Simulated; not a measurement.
C3H5FOS, SMILES `C=C(O)SCF`, relaxed with RKS PBE0-D4/def2-TZVP in the Gaussian-basis code of the program from a PBE-D4/def2-SVP geometry. The force threshold is 0.005 eV/Å; the program also tests the step.

Total charge 0; spin multiplicity 1.

Start:

```xyz
11

C    -1.934   -0.193    0.945
C    -0.878    0.196    0.199
O    -0.953    0.382   -1.143
S     0.699    0.555    0.978
C     1.801   -0.187   -0.255
F     1.836    0.564   -1.438
H    -1.812   -0.421    2.010
H    -2.926   -0.281    0.479
H    -0.124    0.802   -1.458
H     1.474   -1.217   -0.509
H     2.816   -0.201    0.193
```

| step | energy (eV) | largest force (eV/Å) | largest move (Å) |
| --- | --- | --- | --- |
| 1 | -18782.3283 | 0.779 | 0.000 |
| 2 | -18782.3889 | 0.381 | 0.032 |
| 3 | -18782.3985 | 0.225 | 0.040 |
| 4 | -18782.4016 | 0.060 | 0.028 |
| 5 | -18782.4023 | 0.049 | 0.019 |
| 6 | -18782.4028 | 0.036 | 0.023 |
| 7 | -18782.4028 | 0.023 | 0.005 |
| 8 | -18782.4029 | 0.017 | 0.013 |
| 9 | -18782.4029 | 0.005 | 0.003 |

End:

```xyz
11

C    -1.885   -0.211    0.932
C    -0.871    0.212    0.185
O    -0.994    0.403   -1.147
S     0.685    0.618    0.914
C     1.788   -0.199   -0.230
F     1.928    0.505   -1.418
H    -1.738   -0.435    1.977
H    -2.868   -0.334    0.495
H    -0.232    0.889   -1.482
H     1.421   -1.196   -0.477
H     2.765   -0.252    0.252
```

Hardware: 4 threads of an Intel Xeon Platinum 8488C on a shared host. Wall time 26 s, peak host memory 0.63 GiB.
